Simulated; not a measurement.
Job for the program: R-CCSD(T)/aug-cc-pV(D+d)Z on C2H4 (SMILES C=C) with ghost functions, monomers drawn apart or pushed together. Files ending in .json are basis or fitting sets from the Basis Set Exchange.

Input:
```yaml
crystal:
  periodic: [false, false, false]
  atoms:
    - {symbol: C, position_ang: [-0.35515557, -0.46886143, -0.01820082]}
    - {symbol: C, position_ang: [0.46626090, 0.57046372, 0.00286403]}
    - {symbol: H, position_ang: [-1.16453212, -0.53940923, -0.73511532]}
    - {symbol: H, position_ang: [-0.24691999, -1.28367929, 0.68632390]}
    - {symbol: H, position_ang: [1.27204872, 0.63552487, 0.72348020]}
    - {symbol: H, position_ang: [0.36671368, 1.39421373, -0.69384890]}
basis:
  gaussian:
    orbitals: aug-cc-pV_D+d_Z.json
    ghost_atoms:
      - {symbol: O, position_ang: [0.69229876, -0.98647438, 3.56583569]}
      - {symbol: Si, position_ang: [-0.32116142, 0.20654754, 4.10732279]}
      - {symbol: H, position_ang: [1.56410579, -1.05480146, 3.96170055]}
      - {symbol: H, position_ang: [-0.42211176, 0.17546216, 5.58866578]}
      - {symbol: H, position_ang: [-1.63838269, -0.06725390, 3.50529617]}
      - {symbol: H, position_ang: [0.15224516, 1.55322560, 3.70767478]}
magnetization: {spin_polarized: false}
correlation: {method: ccsd_t, electrons: outside_noble_gas}
scf: {lower_state_search: off}
```

The head of its log:

```
Functional definition: HF
[...]
these checks for a lower state are left out or cut short: stability, starts, cluster_reference, orbital_swaps, neighbouring_geometries, increment
integrals: 0.55 GiB planned
1447 factors; integrals over basis functions are off by at most 1.9e-3 eV
mean field: 0.40 GiB planned
mean field evaluation 1: about -2121.8801 eV, gradient 2.6e1 eV
mean field evaluation 2: about -2121.8802 eV, gradient 2.6e1 eV
mean field evaluation 4: about -2123.6665 eV, gradient 1.9e0 eV
mean field evaluation 8: about -2123.6805 eV, gradient 8.4e-5 eV
mean field -2123.68051433 eV, -78.0438194194 hartree, gradient 1.4e-6 eV, S^2 0.000000; 0 other end points of the search recorded, 0 dependent functions left out
2 core orbitals not correlated
reference -2123.68051433 eV, -78.0438194194 hartree; 6, 6 occupied and 165, 165 virtual orbitals, 1447 factors
```

### Question
What total energy does the run end on?

### Answer
-78.3686 hartree (reference determinant -78.0438, T1 diagnostic 0.010).
